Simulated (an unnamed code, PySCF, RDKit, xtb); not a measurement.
# Solving CH2F2N2, step by step, part 2 of 2

Only the formula CH2F2N2 is given. Aim: find the structure of lowest free energy at 298.15 K, then its properties.

xtb, the unnamed code and PySCF; isolated molecules.

**12. Putting it together**

Energies in kcal/mol from c166a; G adds the thermal terms to the CCSD(T)/def2-SVP + MP2/def2-TZVPP - MP2/def2-SVP energy. The columns left of the relaxed level are at the tight-binding geometries.

| label | SMILES | spin | GFN2-xTB | HF/STO-3G | r2SCAN-D4/def2-SVP | B3LYP-D3(BJ)/def2-SVP | HF/def2-SVP | MP2/def2-SVP | CCSD(T)/def2-SVP + MP2/def2-TZVPP - MP2/def2-SVP | G | share at equilibrium | T1 |
| --- | --- | --- | --- | --- | --- | --- | --- | --- | --- | --- | --- | --- |
| c166a | NN=C(F)F | singlet | 0.0 | 0.0 | 0.0 | 0.0 | 0.0 | 0.0 | 0.0 | 0.0 | 99.2 % | 0.012 |
| c414 | N=NC(F)F | singlet | 29.1 | 4.3 | 10.7 | 9.3 | 2.9 | 6.0 | 3.3 | 2.9 | 0.8 % | 0.012 |
| c784b | N=NC(F)F | singlet | 23.6 | 10.9 | 14.5 | 11.5 | 7.7 | 9.2 | 5.4 | 5.0 | < 0.1 % | 0.013 |

Lowest found: c166a, `NN=C(F)F`, a singlet of point group C1. Bond lengths: C1–F2 1.314 Å, C1–F3 1.333 Å, C1–N5 1.248 Å, N4–N5 1.372 Å, N4–H6 1.022 Å, N4–H7 1.015 Å. Angles: F2–C1–F3 110.5°, F2–C1–N5 123.5°, F3–C1–N5 126.0°, C1–N5–N4 120.1°, N5–N4–H6 114.5°, N5–N4–H7 109.4°, H6–N4–H7 111.0°.

```xyz
7

C     1.2804    0.5486    2.4346
F     2.1034    1.4840    2.8508
F     1.3159   -0.5027    3.2532
N    -0.2014   -0.3944    0.9944
N     0.5744    0.6578    1.4110
H    -0.5395   -0.9973    1.7477
H    -0.9727   -0.0439    0.4345
```

**13. Density, orbitals and dipole (PBE0/def2-TZVPD)**

Contents of input.yaml:

```yaml
crystal:
  periodic: [false, false, false]
  atoms:
    - {symbol: C, position_ang: [1.280430, 0.548570, 2.434628]}
    - {symbol: F, position_ang: [2.103371, 1.484007, 2.850786]}
    - {symbol: F, position_ang: [1.315887, -0.502719, 3.253232]}
    - {symbol: N, position_ang: [-0.201427, -0.394387, 0.994388]}
    - {symbol: "N", position_ang: [0.574431, 0.657838, 1.411039]}
    - {symbol: H, position_ang: [-0.539492, -0.997304, 1.747721]}
    - {symbol: H, position_ang: [-0.972714, -0.043908, 0.434523]}
basis:
  gaussian: {orbitals: def2-TZVPD}
output: {forces: true, orbitals: {seedname: orbitals}}
hamiltonian: {xc: pbe0}
```

Command:

```console
$ dft run input.yaml --threads 1 --pin off --max-ram 2610MiB --events-out events.jsonl --progress --plain --runs-dir runs
```

What it wrote, cut to the lines that bear on the results:

```text
Warning: RAYON_NUM_THREADS=1 ignored (pool sized by the plan → 1); use --threads N
Functional definition: PBE0
  name "PBE0"
[...]
1028 factors; their error is unknown
[...]
mean field -9476.18683571 eV, -348.2434430221 hartree, gradient 2.3e-5 eV, S^2 0.000000; 0 other end points of the search recorded, 0 dependent functions left out
[...]
reference -9476.18687364 eV, -348.2434444162 hartree; 20, 20 occupied and 189, 189 virtual orbitals, 1028 factors
Total energy: -9476.18687364 eV, -348.2434444162 hartree
Atom 0 at     1.280430     0.548570     2.434628 Å, force    -0.299401    -0.176884    -0.253176 eV/Å
Atom 1 at     2.103371     1.484007     2.850786 Å, force    -0.247412    -0.291388    -0.129485 eV/Å
Atom 2 at     1.315887    -0.502719     3.253232 Å, force     0.045798     0.339991    -0.189718 eV/Å
Atom 3 at    -0.201427    -0.394387     0.994388 Å, force    -0.190405    -0.153383     0.169104 eV/Å
Atom 4 at     0.574431     0.657838     1.411039 Å, force     0.307888     0.083398     0.423249 eV/Å
Atom 5 at    -0.539492    -0.997304     1.747721 Å, force     0.119842     0.226577    -0.227228 eV/Å
Atom 6 at    -0.972714    -0.043908     0.434523 Å, force     0.263690    -0.028311     0.207253 eV/Å
Dipole moment:    -0.392252    -0.185992     0.049516 e Å
```

It took 17 s on 1 thread of AMD EPYC (Zen 3), shared host; peak memory 0.43 GiB.

**14. Frequencies after a tight-binding relaxation (GFN2-xTB)**

Contents of start.xyz:

```xyz
7
c166a
C      1.280430     0.548570     2.434628
F      2.103371     1.484007     2.850786
F      1.315887    -0.502719     3.253232
N     -0.201427    -0.394387     0.994388
N      0.574431     0.657838     1.411039
H     -0.539492    -0.997304     1.747721
H     -0.972714    -0.043908     0.434523
```

Command:

```console
$ xtb start.xyz --gfn 2 --ohess tight
```

What it wrote, cut to the lines that bear on the results:

```text
* xtb version 6.7.1
[...]
          :  # basis functions                  22          :
[...]
          :  # electrons                        30          :
[...]
          :  Hamiltonian                  GFN2-xTB          :
[...]
          :  net charge                          0          :
          :  unpaired electrons                  0          :
[...]
   *** convergence criteria satisfied after 10 iterations ***
[...]
   *** GEOMETRY OPTIMIZATION CONVERGED AFTER 8 ITERATIONS ***
[...]
   *** convergence criteria satisfied after 3 iterations ***
[...]
         ::                     SUMMARY                     ::
         :::::::::::::::::::::::::::::::::::::::::::::::::::::
         :: total energy             -18.427123372321 Eh    ::
         :: gradient norm              0.000231198541 Eh/a0 ::
         :: HOMO-LUMO gap              4.511415206647 eV    ::
         ::.................................................::
         :: SCC energy               -18.551063986195 Eh    ::
         :: -> isotropic ES            0.031181481516 Eh    ::
         :: -> anisotropic ES          0.001394158035 Eh    ::
         :: -> anisotropic XC          0.001523430158 Eh    ::
         :: -> dispersion             -0.002663212808 Eh    ::
         :: repulsion energy           0.123940613874 Eh    ::
         :: add. restraining           0.000000000000 Eh    ::
         :: total charge               0.000000000000 e     ::
         :::::::::::::::::::::::::::::::::::::::::::::::::::::
[...]
        15        2.0000           -0.4103707             -11.1668 (HOMO)
        16                         -0.2445793              -6.6553 (LUMO)
[...]
     #   Z          covCN         q      C6AA      α(0)
     1   6 C        2.506     0.379    20.703     7.433
     2   9 F        0.790    -0.172    10.947     3.908
     3   9 F        0.786    -0.217    11.409     3.990
     4   7 N        2.728    -0.178    24.861     7.405
     5   7 N        1.895    -0.162    25.310     7.458
     6   1 H        0.860     0.161     1.326     1.804
     7   1 H        0.860     0.188     1.167     1.693
[...]
          | TOTAL ENERGY              -18.427123372321 Eh   |
          | TOTAL ENTHALPY            -18.380980953556 Eh   |
          | TOTAL FREE ENERGY         -18.414878135042 Eh   |
          | GRADIENT NORM               0.000231294740 Eh/α |
[...]
```

**15. Electronic excitations (TD-CAM-B3LYP/def2-SVPD)**

An in-house driver calls PySCF's response routines at TD-CAM-B3LYP/def2-SVPD; it has no typed input.

What it wrote:

```text
coarse grid: 6624 points
cycle   1  E = -347.9515526079  dE =  8.654e-01  |g| = 7.263e-01  |ddm| = 3.375e+00
cycle   2  E = -347.9065767463  dE =  4.498e-02  |g| = 9.258e-01  |ddm| = 1.593e+00
cycle   3  E = -348.0570768259  dE = -1.505e-01  |g| = 7.276e-02  |ddm| = 9.179e-01
cycle   4  E = -348.0578764589  dE = -7.996e-04  |g| = 4.875e-02  |ddm| = 1.388e-01
cycle   5  E = -348.0583381359  dE = -4.617e-04  |g| = 9.721e-03  |ddm| = 6.053e-02
cycle   6  E = -348.0583597001  dE = -2.156e-05  |g| = 3.478e-03  |ddm| = 1.263e-02
cycle   7  E = -348.0583624363  dE = -2.736e-06  |g| = 1.119e-03  |ddm| = 6.253e-03
final grid: 67144 points
cycle   8  E = -348.1000911839  dE = -1.764e-05  |g| = 3.561e-03  |ddm| = 2.657e-02
cycle   9  E = -348.1000894042  dE =  1.780e-06  |g| = 4.815e-03  |ddm| = 8.676e-03
cycle  10  E = -348.1000934194  dE = -4.015e-06  |g| = 3.211e-04  |ddm| = 4.416e-03
cycle  11  E = -348.1000934346  dE = -1.517e-08  |g| = 2.060e-04  |ddm| = 6.124e-04
cycle  12  E = -348.1000934429  dE = -8.366e-09  |g| = 2.772e-05  |ddm| = 2.175e-04
cycle  13  E = -348.1000934431  dE = -1.885e-10  |g| = 9.629e-06  |ddm| = 8.156e-05
converged SCF energy = -348.1000934431

Static polarisability (au): isotropic 32.716, principal 23.065 29.935 45.148

Singlet excitations
state   eV       nm        f      main configurations
  1   6.2578    198.1   0.00910   H->L 0.91
  2   7.0636    175.5   0.20199   H->L+1 0.93
  3   7.2746    170.4   0.03708   H->L+2 0.86
  4   7.4960    165.4   0.01701   H-1->L+1 0.81, H-1->L+2 0.09
  5   8.1915    151.4   0.02127   H->L+3 0.90
  6   8.4097    147.4   0.01654   H-1->L 0.91
  7   9.2553    134.0   0.01780   H->L+4 0.59, H->L+8 0.10
  8   9.3426    132.7   0.02871   H-1->L+2 0.73, H-1->L+1 0.10

Triplet excitations (Tamm-Dancoff, eV): 4.5679 5.9835 6.4931
```

The roots found:

| excited state | energy (eV) | strength |
| --- | --- | --- |
| 1 | 6.258 | 0.0091 |
| 2 | 7.064 | 0.2020 |
| 3 | 7.275 | 0.0371 |
| 4 | 7.496 | 0.0170 |
| 5 | 8.191 | 0.0213 |
| 6 | 8.410 | 0.0165 |
| 7 | 9.255 | 0.0178 |
| 8 | 9.343 | 0.0287 |

**16. NMR shieldings (GIAO PBE0/pcSseg-1)**

An in-house driver calls PySCF's response routines at GIAO PBE0/pcSseg-1; it has no typed input.

What it wrote:

```text
coarse grid: 6624 points
cycle   1  E = -347.9345773118  dE =  8.613e-01  |g| = 6.987e-01  |ddm| = 2.377e+00
cycle   2  E = -347.8113950258  dE =  1.232e-01  |g| = 1.090e+00  |ddm| = 9.138e-01
cycle   3  E = -348.0203589209  dE = -2.090e-01  |g| = 1.283e-01  |ddm| = 6.209e-01
cycle   4  E = -348.0227512660  dE = -2.392e-03  |g| = 7.428e-02  |ddm| = 1.279e-01
cycle   5  E = -348.0237822135  dE = -1.031e-03  |g| = 9.605e-03  |ddm| = 4.508e-02
cycle   6  E = -348.0237960442  dE = -1.383e-05  |g| = 5.109e-03  |ddm| = 8.749e-03
cycle   7  E = -348.0238007944  dE = -4.750e-06  |g| = 6.117e-04  |ddm| = 2.682e-03
final grid: 67144 points
cycle   8  E = -348.0611649704  dE = -2.519e-05  |g| = 5.702e-03  |ddm| = 1.382e-02
cycle   9  E = -348.0611567896  dE =  8.181e-06  |g| = 8.778e-03  |ddm| = 8.633e-03
cycle  10  E = -348.0611711420  dE = -1.435e-05  |g| = 1.274e-03  |ddm| = 5.576e-03
cycle  11  E = -348.0611714690  dE = -3.270e-07  |g| = 3.287e-04  |ddm| = 1.003e-03
cycle  12  E = -348.0611714878  dE = -1.882e-08  |g| = 9.476e-05  |ddm| = 1.969e-04
cycle  13  E = -348.0611714892  dE = -1.344e-09  |g| = 1.485e-05  |ddm| = 5.808e-05
cycle  14  E = -348.0611714892  dE = -3.604e-11  |g| = 6.663e-06  |ddm| = 1.308e-05
converged SCF energy = -348.0611714892

GIAO shielding tensors (ppm)
atom      isotropic    diamagn.    paramagn.     s11        s22        s33       span
  0 C       40.033     250.180    -210.146    -50.472     46.256    124.316    174.788
  1 F      266.970     467.516    -200.547    205.492    233.878    361.539    156.048
  2 F      247.891     472.129    -224.238    147.904    284.703    311.065    163.161
  3 N      175.835     312.993    -137.158    138.986    160.007    228.513     89.527
  4 N       29.352     323.514    -294.162   -122.052     11.285    198.822    320.874
  5 H       27.431      30.364      -2.933     21.034     27.676     33.582     12.549
  6 H       27.614      30.661      -3.047     21.621     25.348     35.872     14.251
```

Isotropic shieldings, averaged over atoms that the bond graph makes equivalent (absolute, not shifts):

| atoms | shielding (ppm) |
| --- | --- |
| C1 | 40.0 |
| F2, F3 | 257.4 |
| N4 | 175.8 |
| N5 | 29.4 |
| H6, H7 | 27.52 |

**17. The cation at the same geometry (PBE0/def2-TZVPD)**

Contents of input.yaml:

```yaml
crystal:
  periodic: [false, false, false]
  atoms:
    - {symbol: C, position_ang: [1.280430, 0.548570, 2.434628]}
    - {symbol: F, position_ang: [2.103371, 1.484007, 2.850786]}
    - {symbol: F, position_ang: [1.315887, -0.502719, 3.253232]}
    - {symbol: "N", position_ang: [-0.201427, -0.394387, 0.994388]}
    - {symbol: N, position_ang: [0.574431, 0.657838, 1.411039]}
    - {symbol: H, position_ang: [-0.539492, -0.997304, 1.747721]}
    - {symbol: H, position_ang: [-0.972714, -0.043908, 0.434523]}
basis:
  gaussian:
    orbitals: def2-TZVPD
total_charge: 1
magnetization:
  spin_polarized: true
  initial_magnetization: 1
hamiltonian:
  xc: pbe0
```

Command:

```console
$ dft run input.yaml --threads 1 --pin off --max-ram 2610MiB --events-out events.jsonl --progress --plain --runs-dir runs
```

What it wrote:

```text
Warning: RAYON_NUM_THREADS=1 ignored (pool sized by the plan → 1); use --threads N
[... 2 set-up lines as earlier in the session ...]
  parameter a = 0.25
  parameter kappa = 0.804
  parameter beta = 0.06672455060314922
  exchange = (1 - a)*pbe_x(kappa = kappa, mu = beta*pi^2/3) + a*exact_x
  correlation = pbe_c(beta = beta)
1028 factors; their error is unknown
mean field evaluation 1: about -9460.2548 eV, gradient 4.6e1 eV
mean field evaluation 2: about -9457.7909 eV, gradient 5.5e1 eV
mean field evaluation 4: about -9466.5660 eV, gradient 1.5e0 eV
mean field evaluation 8: about -9466.5739 eV, gradient 1.1e-1 eV
mean field evaluation 16: about -9466.5956 eV, gradient 4.7e-3 eV
mean field -9466.59556445 eV, -347.8909703047 hartree, gradient 5.0e-5 eV, S^2 0.756325; 0 other end points of the search recorded, 0 dependent functions left out
reference -9466.59559623 eV, -347.8909714724 hartree; 20, 19 occupied and 189, 190 virtual orbitals, 1028 factors
Total energy: -9466.59559623 eV, -347.8909714724 hartree
```

Run time: 28 s. Hardware: 1 thread of AMD EPYC (Zen 3), shared host; peak memory 0.5 GiB.

Difference from the parent: 9.59 eV.

**18. The anion at the same geometry (PBE0/def2-TZVPD)**

Contents of input.yaml:

```yaml
crystal:
  periodic: [false, false, false]
  atoms:
    - {symbol: C, position_ang: [1.280430, 0.548570, 2.434628]}
    - {symbol: F, position_ang: [2.103371, 1.484007, 2.850786]}
    - {symbol: F, position_ang: [1.315887, -0.502719, 3.253232]}
    - {symbol: N, position_ang: [-0.201427, -0.394387, 0.994388]}
    - {symbol: N, position_ang: [0.574431, 0.657838, 1.411039]}
    - {symbol: H, position_ang: [-0.539492, -0.997304, 1.747721]}
    - {symbol: H, position_ang: [-0.972714, -0.043908, 0.434523]}
basis:
  gaussian: {orbitals: def2-TZVPD}
hamiltonian: {xc: pbe0}
magnetization: {spin_polarized: true, initial_magnetization: 1}
scf: {lower_state_search: "off"}
total_charge: -1
```

Command:

```console
$ dft run input.yaml --threads 1 --pin off --max-ram 2610MiB --events-out events.jsonl --progress --plain --runs-dir runs
```

What it wrote, cut to the lines that bear on the results:

```text
Warning: RAYON_NUM_THREADS=1 ignored (pool sized by the plan → 1); use --threads N
[... 2 set-up lines as earlier in the session ...]
[...]
1028 factors; their error is unknown
[...]
a density is far from that of the atoms, so the factors are made again for it
1446 factors; integrals over basis functions are off by at most 9.0e-4 eV
mean field -9475.07668544 eV, -348.2026457521 hartree, gradient 1.9e-6 eV, S^2 0.750266; 0 other end points of the search recorded, 0 dependent functions left out
reference -9475.07671226 eV, -348.2026467377 hartree; 21, 20 occupied and 188, 189 virtual orbitals, 1446 factors
Total energy: -9475.07671226 eV, -348.2026467377 hartree
Checks for a lower state left out: stability, starts, cluster_reference, orbital_swaps, neighbouring_geometries, increment
```

It took 57 s on 1 thread of AMD EPYC (Zen 3), shared host; peak memory 0.51 GiB.

Parent less the species with the added electron: -1.11 eV. The extra electron isn't bound at this geometry, so the number measures the basis, not the molecule.

**19. The triplet at the same geometry (PBE0/def2-TZVPD)**

Edit input.yaml of step 18 so:

```diff
@@ -12,5 +12,3 @@
   gaussian: {orbitals: def2-TZVPD}
+magnetization: {spin_polarized: true, initial_magnetization: 2}
 hamiltonian: {xc: pbe0}
-magnetization: {spin_polarized: true, initial_magnetization: 1}
-scf: {lower_state_search: "off"}
-total_charge: -1
```

Command:

```console
$ dft run input.yaml --threads 1 --pin off --max-ram 2610MiB --events-out events.jsonl --progress --plain --runs-dir runs
```

What it wrote, cut to the lines that bear on the results:

```text
Warning: RAYON_NUM_THREADS=1 ignored (pool sized by the plan → 1); use --threads N
[... 7 set-up lines as earlier in the session ...]
1028 factors; their error is unknown
mean field evaluation 1: about -9467.7962 eV, gradient 3.2e1 eV
mean field evaluation 2: about -9460.8979 eV, gradient 4.6e1 eV
mean field evaluation 4: about -9471.4111 eV, gradient 4.7e0 eV
mean field evaluation 8: about -9471.5440 eV, gradient 2.2e-1 eV
mean field evaluation 16: about -9471.5671 eV, gradient 5.2e-3 eV
mean field -9471.56708335 eV, -348.0736702545 hartree, gradient 4.2e-5 eV, S^2 2.009233; 2 other end points of the search recorded, 0 dependent functions left out
reference -9471.56712622 eV, -348.0736718298 hartree; 21, 19 occupied and 188, 190 virtual orbitals, 1028 factors
Total energy: -9471.56712622 eV, -348.0736718298 hartree
```

Wall time 39 s (1 thread of AMD EPYC (Zen 3), shared host); peak memory 0.51 GiB.

It lies 4.62 eV above the singlet.

**20. Stability of the closed-shell solution (PBE0/def2-SVP)**

Contents of run.py:

```python
from pyscf import gto, dft

mol = gto.Mole()
mol.atom = [
    ('C', (1.280430, 0.548570, 2.434628)),
    ('F', (2.103371, 1.484007, 2.850786)),
    ('F', (1.315887, -0.502719, 3.253232)),
    ('N', (-0.201427, -0.394387, 0.994388)),
    ('N', (0.574431, 0.657838, 1.411039)),
    ('H', (-0.539492, -0.997304, 1.747721)),
    ('H', (-0.972714, -0.043908, 0.434523)),
]
mol.max_memory = 1860
mol.charge = 0
mol.spin = 0
mol.basis = 'def2-svp'
mol.verbose = 3
mol.build()

myscf = dft.RKS(mol, xc='pbe0')
myscf = myscf.density_fit(auxbasis='def2-universal-jkfit')
myscf.grids.level = 3
myscf.max_cycle = 100
myscf.kernel()
if not myscf.converged:
    myscf = myscf.newton().run(myscf.mo_coeff, myscf.mo_occ)

e_tot = myscf.e_tot
print('Final energy', e_tot)
mo_i, mo_e, stable_i, stable_e = myscf.stability(internal=True, external=True, return_status=True)
print('stable: internal', stable_i, 'external', stable_e)
```

Command:

```console
$ OMP_NUM_THREADS=1 python run.py
```

What it wrote:

```text
converged SCF energy = -347.82748638727
Final energy -347.8274863872697
<class 'pyscf.df.df_jk.DFRKS'> wavefunction is stable in the internal stability analysis
<class 'pyscf.df.df_jk.DFRKS'> wavefunction is stable in the real -> complex stability analysis
<class 'pyscf.df.df_jk.DFRKS'> wavefunction is stable in the RHF/RKS -> UHF/UKS stability analysis
stable: internal True external True
```

**21. Results**

This closing draws on all 2 parts.

```
                                                        quantity                                                                   value
                                          lowest structure found                                                   NN=C(F)F, singlet, C1
                                                   next finalist                             N=NC(F)F, singlet, 2.9 kcal/mol higher in G
                       share at equilibrium, among the finalists                                                                  99.2 %
                                                          funnel  10 starts, 9 minima at GFN2-xTB, 9 screening runs, 4 relaxed, 3 ranked
harmonic wavenumbers, lowest and highest (B3LYP-D3(BJ)/def2-SVP)                                                       254 and 3616 cm⁻¹
                             rotational constants, same geometry                                               0.3631, 0.14, 0.1014 cm⁻¹
                                 dipole moment (PBE0/def2-TZVPD)                                                                  2.10 D
                                   HOMO energy (PBE0/def2-TZVPD)                                                                -7.12 eV
                                   LUMO energy (PBE0/def2-TZVPD)                                                                 0.04 eV
                                 HOMO–LUMO gap (PBE0/def2-TZVPD)                                                                 7.16 eV
                      lowest excitation (TD-CAM-B3LYP/def2-SVPD)                                                     6.26 eV (f = 0.009)
                    strongest of the states computed, same level                                                     7.06 eV (f = 0.202)
             lowest triplet excitation, same level, Tamm-Dancoff                                                                 4.57 eV
                                      vertical ionisation energy                                                                 9.59 eV
                                      vertical electron affinity                      -1.11 eV (unbound: the value depends on the basis)
                                   vertical triplet less singlet                                                                +4.62 eV
```

In words: The search ends on `NN=C(F)F`. The margin, 2.9 kcal/mol, is modest. GFN2-xTB, HF/STO-3G, r2SCAN-D4/def2-SVP, B3LYP-D3(BJ)/def2-SVP, HF/def2-SVP and MP2/def2-SVP already put its bonding pattern lowest among the structures in one piece. One minimum inside the window was never screened. A loose complex, FCF.N#N, lay -33.0 kcal/mol from the best structure in one piece at the screening level; it was neither relaxed nor ranked, and may be the true minimum. Lowest found is not proven lowest: the search is finite, and each finalist counts with one conformer. Patterns outside the rules of the enumeration were met only by chance.
